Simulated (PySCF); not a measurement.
**One shape, several levels: C2H4Cl2 (1,1-dichloroethane)**

Wanted: a comparison of 6 runs (B3LYP/6-31G*, B2PLYP/cc-pVDZ, CAM-B3LYP/cc-pVDZ, wB97M-V/cc-pVDZ, wB97X/cc-pVDZ, SCS-MP2/cc-pVDZ) of C2H4Cl2 (1,1-dichloroethane). Input form: a Python script.

The results are computed with PySCF 2.14.0.

1 further run of the same task is left out (set aside as unsound or not needed).

## (1) Starting point

C2H4Cl2 has 8 atoms, charge 0, and is taken as a singlet. As SMILES, `CC(Cl)Cl`. The coordinates come from a PBE0-D4/def2-TZVP relaxation.

Bond lengths: C1–C2 1.504 Å, C2–Cl3 1.777 Å, C2–Cl4 1.777 Å, C1–H5 1.090 Å, C1–H6 1.091 Å, C1–H7 1.091 Å, C2–H8 1.087 Å. Some angles: C1–C2–Cl3 110.8°, C1–C2–Cl4 110.8°, Cl3–C2–Cl4 110.4°, C1–C2–H8 112.5°, Cl3–C2–H8 106.0°, Cl4–C2–H8 106.0°, C2–C1–H5 110.4°, C2–C1–H6 109.6°, C2–C1–H7 109.6°, H5–C1–H6 109.0°.

## (2) The energy at B3LYP/6-31G(d) (spherical functions) (run 1)

input.xyz

```xyz
8
C2H4Cl2
C      0.213020     0.798120    -0.002120
C     -0.185930    -0.645420     0.131760
Cl     1.107800    -1.715690    -0.450970
Cl    -1.697540    -0.967710    -0.745710
H      0.389570     1.047800    -1.048450
H     -0.583060     1.435840     0.385990
H      1.127130     0.979860     0.565730
H     -0.370980    -0.932790     1.163760
```

run.py

```python
from pyscf import gto, dft

mol = gto.M(
    atom='input.xyz',
    verbose=4,
    basis='6-31g*',
    max_memory=1860,
    spin=0,
)

mf = dft.RKS(mol, xc='b3lyp')
mf.grids.level = 5
mf.conv_tol = 1e-10
mf.kernel()
if not mf.converged:
    mf = mf.newton().run(mf.mo_coeff, mf.mo_occ)

etot = mf.e_tot
print('Final energy', etot)
```

The run is started by

```
$ OMP_NUM_THREADS=1 python run.py
```

Log:

```text
PySCF version 2.14.0

[... 74 lines left out ...]
converged SCF energy = -999.007419933977
Final energy -999.0074199339767
```

Run time: 15 s. Hardware: 1 thread of Intel Xeon at 2.70GHz, shared host; peak memory 0.38 GiB.

## (3) A single-point energy at B2PLYP/cc-pVDZ (run 2)

start.xyz

```xyz
8
C2H4Cl2
C      0.213020     0.798120    -0.002120
C     -0.185930    -0.645420     0.131760
Cl     1.107800    -1.715690    -0.450970
Cl    -1.697540    -0.967710    -0.745710
H      0.389570     1.047800    -1.048450
H     -0.583060     1.435840     0.385990
H      1.127130     0.979860     0.565730
H     -0.370980    -0.932790     1.163760
```

job.py

```python
# CC(Cl)Cl
from pyscf import gto, dft, mp

mol = gto.Mole()
mol.atom = 'start.xyz'
mol.basis = 'cc-pvdz'
mol.max_memory = 1860
mol.charge = 0
mol.spin = 0
mol.verbose = 4
mol.build()

mf = dft.RKS(mol, xc='0.53*HF + 0.47*B88, 0.73*LYP')
mf.conv_tol = 1e-10
mf.grids.level = 5
mf.kernel()
if not mf.converged:
    mf = mf.newton().run(mf.mo_coeff, mf.mo_occ)

pt = mp.MP2(mf, frozen=12).run()
e_final = mf.e_tot + 0.27 * pt.e_corr
print('PT2 part  %.8f' % (0.27 * pt.e_corr))
print('E = %.10f Eh' % e_final)
```

The run is started by

```
$ OMP_NUM_THREADS=1 python job.py
```

Log:

```text
PySCF version 2.14.0

[... 78 lines left out ...]
converged SCF energy = -998.459627102349
[... 1 line left out ...]
******** <class 'pyscf.mp.mp2.RMP2'> ********
nocc = 13, nmo = 72
frozen orbitals 12
E(RMP2) = -999.143281987259  E_corr = -0.683654884909769
E(SCS-RMP2) = -999.128647114948  E_corr = -0.669020012598793
E_corr(same-spin) = -0.174652903030304
E_corr(oppo-spin) = -0.509001981879465
PT2 part  -0.18458682
E = -998.6442139213 Eh
```

Run time: 18 s. Hardware: 1 thread of Intel Xeon at 2.70GHz, shared host; peak memory 0.43 GiB.

## (4) A single-point energy at CAM-B3LYP/cc-pVDZ (run 3)

job.py

```python
from pyscf import gto, dft

mol = gto.M(
    atom='''
C    0.213020   0.798120  -0.002120
C   -0.185930  -0.645420   0.131760
Cl   1.107800  -1.715690  -0.450970
Cl  -1.697540  -0.967710  -0.745710
H    0.389570   1.047800  -1.048450
H   -0.583060   1.435840   0.385990
H    1.127130   0.979860   0.565730
H   -0.370980  -0.932790   1.163760
''',
    basis='cc-pvdz',
    verbose=3,
    max_memory=1860,
    spin=0,
)

calc0 = dft.RKS(mol)
calc0.xc = 'cam-b3lyp'
calc0.grids.level = 5
calc0.conv_tol = 1e-10
calc0.kernel()
if not calc0.converged:
    calc0 = calc0.newton().run(calc0.mo_coeff, calc0.mo_occ)

etot = calc0.e_tot
print('Final energy', etot)
```

The run is started by

```
$ OMP_NUM_THREADS=1 python job.py
```

Log:

```text
converged SCF energy = -999.00664201835
Final energy -999.0066420183505
```

It took 29 s on 1 thread of Intel Xeon at 2.70GHz, shared host; peak memory 0.43 GiB.

Runs 4 to 5 aren't shown in full; the table further down has their settings and results.

## (5) A single-point energy at SCS-MP2/cc-pVDZ (run 6)

input.xyz is that of step 2.

run.py

```python
# CC(Cl)Cl
from pyscf import gto, scf, mp

system = gto.M(
    atom='input.xyz',
    max_memory=1860,
    verbose=3,
    basis='cc-pvdz',
)

mf = scf.RHF(system)
mf.conv_tol = 1e-10
mf.kernel()
if not mf.converged:
    mf = mf.newton().run(mf.mo_coeff, mf.mo_occ)

pt = mp.MP2(mf, frozen=12).run()
energy = mf.e_tot + 1.2 * pt.e_corr_os + pt.e_corr_ss / 3
print('E(%s) = %.9f' % ('SCS-MP2', energy))
```

The run is started by

```
$ OMP_NUM_THREADS=1 python run.py
```

Log:

```text
converged SCF energy = -997.074815895546
E(RMP2) = -997.634980880674  E_corr = -0.560164985127304
E(SCS-RMP2) = -997.623809134653  E_corr = -0.548993239106757
E(SCS-MP2) = -997.623809135
```

Wall time 3.6 s (1 thread of Intel Xeon at 2.70GHz, shared host); peak memory 0.19 GiB.

## (6) All runs side by side

```
run                               level  frozen core orbitals  nlc grid  energy (Eh)  dipole moment (D) of the reference  HOMO energy (eV)  LUMO energy (eV)  wall time
  1  B3LYP/6-31G* (spherical functions)                     –         –  -999.007420                                2.17             -8.25             -0.02       15 s
  2                      B2PLYP/cc-pVDZ                    12         –  -998.644214                                2.15             -9.73              1.91       18 s
  3                   CAM-B3LYP/cc-pVDZ                     –         –  -999.006642                                2.06             -9.85              1.62       29 s
  4                     wB97M-V/cc-pVDZ                     –         1  -998.940609                                2.05            -10.77              2.59    1.8 min
  5                       wB97X/cc-pVDZ                     –         –  -999.009075                                2.14            -10.98              2.67       30 s
  6                     SCS-MP2/cc-pVDZ                    12         –  -997.623809                                2.32            -11.88              4.33      3.6 s
```

## (7) What came out

```
                                           quantity          value
                                run 6: total energy  -997.62381 Eh
        run 6: dipole moment (Hartree–Fock density)         2.32 D
         run 6: HOMO energy (Hartree–Fock orbitals)      -11.88 eV
         run 6: LUMO energy (Hartree–Fock orbitals)        4.33 eV
       run 6: HOMO–LUMO gap (Hartree–Fock orbitals)       16.21 eV
run 6: correlation energy (12 core orbitals frozen)     -549.0 mEh
```

Over runs 1, 2, 3, 4, 5 the dipole moment (its size) runs from 2.05 D (wB97M-V/cc-pVDZ) to 2.17 D (B3LYP/6-31G*). The two ends differ in method and basis. Over runs 1, 2, 3, 4, 5 the HOMO–LUMO gap runs from 8.23 eV (B3LYP/6-31G*) to 13.65 eV (wB97X/cc-pVDZ). Totals of different functionals can't be ranked against each other. All runs together took 3.4 min, the longest 1.8 min.
